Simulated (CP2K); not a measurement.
# C2H3Cl2F (1,1-dichloro-1-fluoroethane): PBE/DZVP-MOLOPT-SR-GTH (core potential)

Aim: the vertical ionisation energy of C2H3Cl2F (1,1-dichloro-1-fluoroethane) at PBE/DZVP-MOLOPT-SR-GTH (core potential), from 2 runs. 

The results are computed with CP2K 2026.2.

2 further runs of the same task are left out: 2 that didn't finish.

### 1 The molecule

C2H3Cl2F has 8 atoms, charge 0, and is taken as a singlet. SMILES: `CC(F)(Cl)Cl`. Geometry: relaxed at PBE0-D4/def2-TZVP.

Bond lengths: C1–C2 1.502 Å, C2–F3 1.348 Å, C2–Cl4 1.776 Å, C2–Cl5 1.776 Å, C1–H6 1.091 Å, C1–H7 1.091 Å, C1–H8 1.088 Å. Some angles: C1–C2–F3 110.1°, C1–C2–Cl4 111.1°, C1–C2–Cl5 111.1°, F3–C2–Cl4 107.6°, F3–C2–Cl5 107.6°, Cl4–C2–Cl5 109.3°, C2–C1–H6 108.9°, C2–C1–H7 108.9°, C2–C1–H8 110.1°, H6–C1–H7 109.8°.

### 2 The energy at PBE/DZVP-MOLOPT-SR-GTH (core potential)

calc.inp

```
&GLOBAL
 PROJECT_NAME calc
 RUN_TYPE ENERGY
 PRINT_LEVEL MEDIUM
&END GLOBAL

&FORCE_EVAL
 METHOD QUICKSTEP
 &DFT
  BASIS_SET_FILE_NAME BASIS_MOLOPT
  POTENTIAL_FILE_NAME GTH_POTENTIALS
  CHARGE 0
  MULTIPLICITY 1
  &QS
   METHOD GPW
   EPS_DEFAULT 1.0E-10
  &END QS
  &MGRID
   CUTOFF 400
   REL_CUTOFF 50
   NGRIDS 4
  &END MGRID
  # no periodic images
  &POISSON
   PERIODIC NONE
   POISSON_SOLVER MULTIPOLE
  &END POISSON
  # SCF settings
  &SCF
   SCF_GUESS ATOMIC
   EPS_SCF 1.0E-06
   MAX_SCF 80
   ADDED_MOS 3
   &DIAGONALIZATION
    ALGORITHM STANDARD
   &END DIAGONALIZATION
   &MIXING
    METHOD PULAY_MIXING
    ALPHA 0.2
    NBUFFER 4
   &END MIXING
  &END SCF
  # exchange and correlation
  &XC
   &XC_FUNCTIONAL PBE
   &END XC_FUNCTIONAL
  &END XC
  # extra output
  &PRINT
   &MOMENTS
    PERIODIC F
    REFERENCE COM
    MAX_MOMENT 1
   &END MOMENTS
   &MO ON
    ENERGIES T
    OCCUPATION_NUMBERS T
    NDIGITS 6
    &EACH
     QS_SCF 0
    &END EACH
    ADD_LAST NUMERIC
   &END MO
   &HIRSHFELD OFF
   &END HIRSHFELD
  &END PRINT
 &END DFT
 # structure
 &SUBSYS
  # box in angstrom
  &CELL
   ABC [angstrom] 9.7 10.4 10.6
   PERIODIC NONE
  &END CELL
  &COORD
   C     -0.133500    -0.505900     0.646300
   C      0.199400     0.391300    -0.511300
   F      1.523600     0.643200    -0.537400
   Cl    -0.232400    -0.372700    -2.055900
   Cl    -0.641100     1.950200    -0.373000
   H      0.163400    -0.011800     1.572000
   H      0.414900    -1.442000     0.535900
   H     -1.202100    -0.709300     0.667600
  &END COORD
  &TOPOLOGY
   &CENTER_COORDINATES
   &END CENTER_COORDINATES
  &END TOPOLOGY
  &KIND C
   BASIS_SET DZVP-MOLOPT-SR-GTH-q4
   POTENTIAL GTH-PBE-q4
  &END KIND
  &KIND F
   BASIS_SET DZVP-MOLOPT-SR-GTH-q7
   POTENTIAL GTH-PBE-q7
  &END KIND
  &KIND Cl
   BASIS_SET DZVP-MOLOPT-SR-GTH-q7
   POTENTIAL GTH-PBE-q7
  &END KIND
  &KIND H
   BASIS_SET DZVP-MOLOPT-SR-GTH-q1
   POTENTIAL GTH-PBE-q1
  &END KIND
 &END SUBSYS
&END FORCE_EVAL
```

Launch:

```console
OMP_NUM_THREADS=1 cp2k.psmp -i calc.inp > calc.out 2>&1
```

Standard output:

```text
CP2K| version string:                                       CP2K version 2026.2
[...]
 GLOBAL| Method name                                                        CP2K
[...]
 GLOBAL| Run type                                                         ENERGY
[...]
 DFT| Spin restricted Kohn-Sham (RKS) calculation                            RKS
 DFT| Multiplicity                                                             1
[...]
 DFT| Charge                                                                   0
[...]
 FUNCTIONAL| PBE:
 QS| Method:                                                                 GPW
[...]
 QS| Density cutoff [a.u.]:                                                200.0
[...]
 QS| Relative density cutoff [a.u.]:                                        25.0
[...]
                             - Atoms:                                          8
[...]
                             - Spherical basis functions:                     80
[...]
 Number of electrons:                                                         32
[...]
     1 NoMix/Diag. 0.20E+00    0.9     0.96565875       -67.0242946091 -6.70E+01
[...]
    24 Pulay/Diag. 0.20E+00    1.1     0.00000087       -67.3695349095  2.75E-06
  *** SCF run converged in    24 steps ***
[...]
  Overlap energy of the core charge distribution:               0.00000097187778
  Self energy of the core charge distribution:               -162.64140604723329
  Core Hamiltonian energy:                                     43.50045482677270
  Hartree energy:                                              66.82374091531682
  Exchange-correlation energy:                                -15.05232557621885
  Total energy:                                               -67.36953490948486
[...]
                     Mulliken Population Analysis
 #  Atom  Element  Kind  Atomic population                           Net charge
       1     C        1          4.219356                             -0.219356
       2     C        1          4.019199                             -0.019199
       3     F        2          7.084224                             -0.084224
       4     Cl       3          6.984609                              0.015391
       5     Cl       3          6.984404                              0.015596
       6     H        4          0.902773                              0.097227
       7     H        4          0.902831                              0.097169
       8     H        4          0.902604                              0.097396
 # Total charge                             32.000000                  0.000000
[...]
  Dipole moment [Debye]
    X= -0.5241585E+00 Y= -0.1117014E+01 Z=  0.1417446E+01  Total=      1.8792595
 ENERGY| Total FORCE_EVAL ( QS ) energy [hartree]            -67.369534909484855
[...]
```

It took 27 s on 1 thread of Arm Neoverse V1, shared host; peak memory 1.1 GiB.

### 3 The doublet cation

molecule.xyz

```xyz
8

C     -0.133500    -0.505900     0.646300
C      0.199400     0.391300    -0.511300
F      1.523600     0.643200    -0.537400
Cl    -0.232400    -0.372700    -2.055900
Cl    -0.641100     1.950200    -0.373000
H      0.163400    -0.011800     1.572000
H      0.414900    -1.442000     0.535900
H     -1.202100    -0.709300     0.667600
```

gas.inp

```
&GLOBAL
  PROJECT_NAME gas
  RUN_TYPE ENERGY
  PRINT_LEVEL MEDIUM
&END GLOBAL

&FORCE_EVAL
  METHOD QUICKSTEP
  &DFT
    BASIS_SET_FILE_NAME BASIS_MOLOPT
    POTENTIAL_FILE_NAME GTH_POTENTIALS
    CHARGE 1
    MULTIPLICITY 2
    UKS T
    &QS
      METHOD GPW
      EPS_DEFAULT 1.0E-10
    &END QS
    &MGRID
      CUTOFF 400
      REL_CUTOFF 50
      NGRIDS 4
    &END MGRID
    # isolated system
    &POISSON
      PERIODIC NONE
      POISSON_SOLVER MULTIPOLE
    &END POISSON
    # self-consistent field
    &SCF
      SCF_GUESS ATOMIC
      EPS_SCF 1.0E-06
      MAX_SCF 30
      &OT
        MINIMIZER DIIS
        PRECONDITIONER FULL_SINGLE_INVERSE
      &END OT
      &OUTER_SCF
        EPS_SCF 1.0E-06
        MAX_SCF 8
      &END OUTER_SCF
    &END SCF
    # functional
    &XC
      &XC_FUNCTIONAL PBE
      &END XC_FUNCTIONAL
    &END XC
    # extra output
    &PRINT
      &MOMENTS
        PERIODIC F
        REFERENCE COM
        MAX_MOMENT 1
      &END MOMENTS
      &MO_CUBES
        NLUMO 5
        NHOMO -1
        WRITE_CUBE F
      &END MO_CUBES
      &HIRSHFELD OFF
      &END HIRSHFELD
    &END PRINT
  &END DFT
  # structure
  &SUBSYS
    # vacuum box
    &CELL
      ABC 9.7 10.4 10.6
      PERIODIC NONE
    &END CELL
    &TOPOLOGY
      COORD_FILE_NAME molecule.xyz
      COORD_FILE_FORMAT XYZ
      &CENTER_COORDINATES
      &END CENTER_COORDINATES
    &END TOPOLOGY
    &KIND C
      BASIS_SET DZVP-MOLOPT-SR-GTH-q4
      POTENTIAL GTH-PBE-q4
    &END KIND
    &KIND F
      BASIS_SET DZVP-MOLOPT-SR-GTH-q7
      POTENTIAL GTH-PBE-q7
    &END KIND
    &KIND Cl
      BASIS_SET DZVP-MOLOPT-SR-GTH-q7
      POTENTIAL GTH-PBE-q7
    &END KIND
    &KIND H
      BASIS_SET DZVP-MOLOPT-SR-GTH-q1
      POTENTIAL GTH-PBE-q1
    &END KIND
  &END SUBSYS
&END FORCE_EVAL
```

Launch:

```console
OMP_NUM_THREADS=1 cp2k.psmp -i gas.inp -o gas.out
```

Standard output, cut to the lines that bear on the results:

```text
CP2K| version string:                                       CP2K version 2026.2
[...]
 GLOBAL| Method name                                                        CP2K
[...]
 GLOBAL| Run type                                                         ENERGY
[...]
 DFT| Spin unrestricted (spin-polarized) Kohn-Sham calculation               UKS
 DFT| Multiplicity                                                             2
[...]
 DFT| Charge                                                                   1
[...]
 FUNCTIONAL| PBE:
 QS| Method:                                                                 GPW
[...]
 QS| Density cutoff [a.u.]:                                                200.0
[...]
 QS| Relative density cutoff [a.u.]:                                        25.0
[...]
                             - Atoms:                                          8
[...]
                             - Spherical basis functions:                     80
[...]
 Number of electrons:                                                         16
[...]
     1 OT DIIS     0.80E-01    1.5     0.07289850       -64.7667563152 -6.48E+01
[...]
    19 OT DIIS     0.80E-01    1.7     0.00000085       -66.9761725995 -2.13E-09
  *** SCF run converged in    19 steps ***
[...]
  Overlap energy of the core charge distribution:               0.00000097187778
  Self energy of the core charge distribution:               -162.64140604723329
  Core Hamiltonian energy:                                     43.04099746092371
  Hartree energy:                                              67.31092076855163
  Exchange-correlation energy:                                -14.68668575360699
  Total energy:                                               -66.97617259948717
[...]
                     Mulliken Population Analysis
 #  Atom  Element  Kind  Atomic population (alpha,beta) Net charge  Spin moment
       1     C        1         2.085497     2.062870    -0.148367     0.022627
       2     C        1         2.002046     2.037406    -0.039452    -0.035361
       3     F        2         3.511059     3.497471    -0.008531     0.013588
       4     Cl       3         3.535197     3.046546     0.418257     0.488651
[...]
  Dipole moment [Debye]
    X= -0.1653402E+01 Y= -0.1035401E+01 Z=  0.1030992E+01  Total=      2.2065211
[...]
 HOMO - LUMO gap [eV] :    0.265425
 ENERGY| Total FORCE_EVAL ( QS ) energy [hartree]            -66.976172599487171
[...]
```

Wall time 86 s (1 thread of Arm Neoverse V1, shared host); peak memory 1 GiB.

### 4 Results

At PBE/DZVP-MOLOPT-SR-GTH (core potential):

| quantity | value |
| --- | --- |
| singlet C2H3Cl2F: total energy | -67.36953 Eh |
| singlet C2H3Cl2F: dipole moment | 1.88 D |
| singlet C2H3Cl2F: HOMO energy | -7.27 eV |
| singlet C2H3Cl2F: LUMO energy | -1.19 eV |
| singlet C2H3Cl2F: HOMO–LUMO gap | 6.08 eV |
| doublet cation: total energy | -66.97617 Eh |
| doublet cation: HOMO energy (highest over α and β) | -14.36 eV |
| doublet cation: LUMO energy (lowest over α and β) | -14.09 eV |
| doublet cation: ⟨S²⟩ | 0.752 |
| vertical ionisation energy (to the doublet cation) | 10.704 eV |

In words: Removing an electron at fixed nuclei costs 10.70 eV (247 kcal/mol). The negative HOMO energy of the first species, 7.27 eV, lies 3.44 eV below that difference.
